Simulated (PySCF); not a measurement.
Spectrum to structure. Method used: TDDFT PBE0/def2-SVPD, vertical, gas phase, core orbitals frozen in the response in PySCF 2.14.0, density-fitted response routines. Geometries: GFN2-xTB, one conformer each.

```tsv
state	ν̃ (cm⁻¹)	f	main configurations (H = HOMO, L = LUMO)
S1	39750	0.0013	H→L (99%)
S2	57490	0.043	H→L+1 (85%)
S3	60010	0.109	H-1→L (70%), H-2→L (15%)
S4	61080	0.045	H→L+2 (84%)
S5	61730	0.046	H-2→L (70%), H-1→L (14%)
S6	62170	0.019	H→L+3 (89%)
```

Orbital energies (eV): HOMO-3 -9.59, HOMO-2 -9.30, HOMO-1 -8.54, HOMO -7.23, LUMO -0.27, LUMO+1 0.94, LUMO+2 1.34.

**Question.** Which candidate is it? All have the formula C5H11N.
A. `C1N(C1)CCC`
B. `C/C=C/CNC`
C. `C(=C)C[C@@H](N)C`
D. `C=N[C@H](C)CC`
E. `NCCC1CC1`

**Answer.** D. Its S1, at 4.93 eV, is the lowest among the candidates; the nearest of the others has S1 at 5.45 eV. S1 is HOMO→LUMO (99%). Löwdin shares by element: HOMO nitrogen 58%, carbon 24% or more, hydrogen 6% or more; LUMO carbon 38% or more, nitrogen 36%, hydrogen 16% or more. At the same level the other candidates give, for their lowest levels:
- `CCCN1CC1`: 6.54 eV (f 0.026); 6.84 eV (f 0.007); 7.03 eV (f 0.009); 7.43 eV (f 0.049); 7.60 eV (f 0.029); T1 6.35 eV; HOMO -6.70, LUMO 0.88 eV
- `NCCC1CC1`: 6.26 eV (f 0.011); 7.04 eV (f 0.005); 7.13 eV (f 0.005); 7.41 eV (f 0.029); 7.76 eV (f 0.004); T1 5.96 eV; HOMO -6.80, LUMO 0.87 eV
- `C=CC[C@H](C)N`: 6.08 eV (f 0.058); 6.36 eV (f 0.068); 6.99 eV (f 0.012); 7.05 eV (f 0.032); 7.31 eV (f 0.036); T1 4.41 eV; HOMO -6.74, LUMO 0.27 eV
- `C/C=C/CNC`: 5.45 eV (f 0.042); 6.04 eV (f 0.001); 6.43 eV (f 0.008); 6.63 eV (f 0.008); 6.89 eV (f 0.009); T1 4.35 eV; HOMO -6.23, LUMO 0.41 eV

The values belong to the conformer `[CH2:1]=[N:2][C@H:3]([CH3:4])[CH2:5][CH3:6]`: C1–N2–C3–C4 -121°, N2–C3–C5–C6 -69°.
Triplets come from the Tamm–Dancoff approximation.

Without π bonds the low states may be Rydberg-like; a valence basis with one diffuse set may place them up to an eV too high.

Cost: 5 timed runs behind this (TDDFT PBE0/def2-SVPD; inputs of 17 atoms) took 25 to 53 s of wall time each (median 29 s), on one thread of various Arm Neoverse processors. The hosts were shared, so the times are rough.
